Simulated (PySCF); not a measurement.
# Which basis set comes closest?

Molecule: 1-pentyne (SMILES C#CCCC).

Atom-mapped SMILES (the numbers label the heavy atoms): `[CH:1]#[C:2][CH2:3][CH2:4][CH3:5]`. Hydrogens are named by the atom that carries them.

Geometry PBE0-D3(BJ)/def2-SVP throughout; GIAO in PySCF 2.14.0 with density-fitted response routines, gas phase, one conformer, non-relativistic; equivalent atoms averaged; functional PBE0.

Reference values (measured; solution, not stated per compound (mostly CDCl3 or CCl4); Pretsch, Buehlmann, Badertscher, Structure Determination of Organic Compounds, 4th ed. (2009)): δ(C3) = 20.6 ppm, δ(C4) = 22.2 ppm, δ(C5) = 13.4 ppm, δ(H(C3)) = 2.10 ppm, δ(H(C4)) = 1.50 ppm, δ(H(C5)) = 0.97 ppm, δ(C2) = 84.0 ppm, δ(C1) = 68.7 ppm. Computed shifts are taken against TMS, calculated as an isolated molecule at each level.

Problem. How do the basis sets STO-3G, 6-31G, pcSseg-0, 6-31G*, def2-SVP, cc-pVDZ, pcSseg-1, 6-311+G(2d,p), aug-cc-pVDZ, def2-TZVP, IGLO-III, cc-pVTZ, pcSseg-2 perform against the reference? Times are CPU seconds on shared hosts with different chips, so compare them loosely.

Solution. 
```tsv
basis set	functions	C3	C4	C5	H(C3)	H(C4)	H(C5)	C2	C1	mean abs. error C	mean abs. error H	core-s
STO-3G	33	24.4	25.7	20.2	1.29	1.04	0.74	63.3	65.4	7.6	0.50	1.7
6-31G	61	22.4	24.4	16.2	2.13	1.73	1.04	79.9	67.6	2.4	0.11	3.1
pcSseg-0	61	22.1	24.5	17.5	1.86	1.46	1.03	90.1	80.5	5.2	0.11	3.5
6-31G*	86	21.4	24.1	15.5	2.00	1.66	0.90	75.4	65.0	3.4	0.11	4.2
def2-SVP	110	20.9	24.2	15.3	1.82	1.34	0.78	80.7	68.0	1.6	0.21	5.2
cc-pVDZ	110	23.5	26.9	16.5	1.95	1.47	0.84	81.0	68.4	2.8	0.10	7.7
pcSseg-1	125	23.0	26.4	16.1	1.96	1.46	0.93	87.3	73.8	3.5	0.07	12
6-311+G(2d,p)	183	22.8	26.4	15.1	2.06	1.58	0.87	87.5	71.1	2.8	0.07	11
aug-cc-pVDZ	187	23.4	27.1	15.4	2.14	1.63	0.97	81.2	65.1	3.2	0.06	16
def2-TZVP	203	23.7	27.3	16.0	2.07	1.59	0.88	87.5	70.8	3.3	0.07	14
IGLO-III	255	24.1	27.6	16.1	2.12	1.59	0.89	89.5	72.9	4.3	0.06	24
cc-pVTZ	262	23.4	26.8	15.9	2.09	1.58	0.89	86.7	71.2	3.0	0.06	26
pcSseg-2	292	24.4	28.0	16.5	2.08	1.59	0.90	90.6	74.0	4.9	0.06	34
```

For ¹³C the closest is def2-SVP (1.6 ppm) and the furthest STO-3G (7.6 ppm).

For ¹H the closest is aug-cc-pVDZ (0.06 ppm, with cc-pVTZ, pcSseg-2, IGLO-III, def2-TZVP, pcSseg-1, 6-311+G(2d,p) practically level) and the furthest STO-3G (0.50 ppm). Where a smaller basis beats a larger one, errors probably cancel; the largest sets show where the functional converges. One molecule is a small sample, and vibrational and solvent effects are absent from the calculation.

A small basis that lands close on one nucleus may do so by chance; judge by the trend and by all nuclei.

Hardware for the timed runs behind this: one thread of Arm Neoverse V1 or Intel Xeon 6975P-C (where recorded). Some machines were shared with other jobs.
